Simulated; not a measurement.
in.yaml

```yaml
crystal:
  periodic: [false, false, false]
  atoms:
    - {symbol: Hf, position_ang: [0.022651, -0.000628, 0.381017]}
    - {symbol: Si, position_ang: [-0.142224, 0.007746, -2.204020]}
    - {symbol: H, position_ang: [-0.065603, 1.209199, -3.038412]}
    - {symbol: H, position_ang: [0.017505, -1.313825, -3.020198]}
basis:
  gaussian: {orbitals: def2-SVP}
total_charge: 1
correlation: {active_space: {window: {electrons: 5, orbitals: 5}}}
accuracy: high
magnetization: {spin_polarized: true, initial_magnetization: 3}
```

```sh
$ dft run in.yaml --threads 1 --pin off --events-out ev --progress --plain --max-ram 2393MiB
```

One thing in this input was set wrong on purpose, beside settings that are merely unusual. What is the gravest fault, and what does the program do?

Active space on unrestricted orbitals. How the run ends: refused.
```
Error: invalid value for `correlation.active_space`: it starts from restricted Hartree–Fock orbitals; set hamiltonian.xc: hf without magnetization.spin_polarized
```

Time and hardware: the calculation behind this (4 atoms in its input) lasted 0.03 s of wall time on one thread of Arm Neoverse V1. The host was shared, and the program was a development build.
